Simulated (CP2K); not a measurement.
# A workflow on C3H6F2 (1,3-difluoropropane), part 2 of 4

CP2K 2026.2.

## 3. The doublet cation: energy and forces at IPEA1-xTB (run 2)

File job.inp:

```
&GLOBAL
 PROJECT_NAME job
 RUN_TYPE ENERGY_FORCE
 PRINT_LEVEL MEDIUM
&END GLOBAL
&FORCE_EVAL
 METHOD QS
 &DFT
  CHARGE 1
  MULTIPLICITY 2
  LSD T
  &QS
   METHOD XTB
   EPS_DEFAULT 1.0E-10
   &XTB
    GFN_TYPE TBLITE
    &TBLITE
     METHOD IPEA1
    &END TBLITE
    CHECK_ATOMIC_CHARGES F
   &END XTB
  &END QS
  &POISSON
   PERIODIC NONE
   POISSON_SOLVER ANALYTIC
  &END POISSON
  &SCF
   SCF_GUESS ATOMIC
   EPS_SCF 1.0E-07
   MAX_SCF 150
   ADDED_MOS 8
   &DIAGONALIZATION
    ALGORITHM STANDARD
   &END DIAGONALIZATION
   &MIXING
    METHOD DIRECT_P_MIXING
    ALPHA 0.4
   &END MIXING
   &SMEAR ON
    METHOD FERMI_DIRAC
    ELECTRONIC_TEMPERATURE [K] 300
   &END SMEAR
  &END SCF
  &PRINT
   &MOMENTS
    PERIODIC F
    REFERENCE COM
    MAX_MOMENT 1
   &END MOMENTS
   &MO ON
    ENERGIES T
    OCCUPATION_NUMBERS T
    NDIGITS 6
    &EACH
     QS_SCF 0
    &END EACH
    ADD_LAST NUMERIC
   &END MO
   &HIRSHFELD OFF
   &END HIRSHFELD
  &END PRINT
 &END DFT
 &SUBSYS
  &CELL
   ABC 13.9 13.6 12.9
   PERIODIC NONE
  &END CELL
  &COORD
   F      4.965187     8.206002     6.470143
   C      6.259132     7.824775     6.769803
   C      6.552654     6.493222     6.089959
   C      7.895309     5.945425     6.542892
   F      8.872436     6.903511     6.326047
   H      6.328848     7.750260     7.857169
   H      6.916811     8.618077     6.413708
   H      6.551234     6.627151     5.005794
   H      5.776649     5.768964     6.349687
   H      7.906312     5.720356     7.612313
   H      8.189040     5.058460     5.977096
  &END COORD
  &TOPOLOGY
   &CENTER_COORDINATES
   &END CENTER_COORDINATES
  &END TOPOLOGY
 &END SUBSYS
 &PRINT
  &FORCES ON
  &END FORCES
 &END PRINT
&END FORCE_EVAL
```

The run is started by

```sh
OMP_NUM_THREADS=1 cp2k.psmp job.inp > job.out
```

Output (excerpt; [...] marks lines left out):

```text
CP2K| version string:                                       CP2K version 2026.2
[...]
 GLOBAL| Method name                                                        CP2K
[...]
 GLOBAL| Run type                                                   ENERGY_FORCE
[...]
                             - Atoms:                                         11
[...]
                             - Spherical basis functions:                     37
[...]
 Number of electrons:                                                         16
[...]
  *** SCF run converged in    22 steps ***
[...]
  Fermi energy:                                                -0.67498444475715
[...]
 TB_DIPOLE| Moment [Debye]          0.20355009      -2.98734740       0.73590058
 TB_DIPOLE| Derivative [a.u.]       0.00000000       0.00000000       0.00000000
[...]
 ENERGY| Total FORCE_EVAL ( QS ) energy [hartree]            -20.888961837634834
[...]
```

Wall time 0.32 s (1 thread of Arm Neoverse V1, shared host).

[end of part 2 of 4]
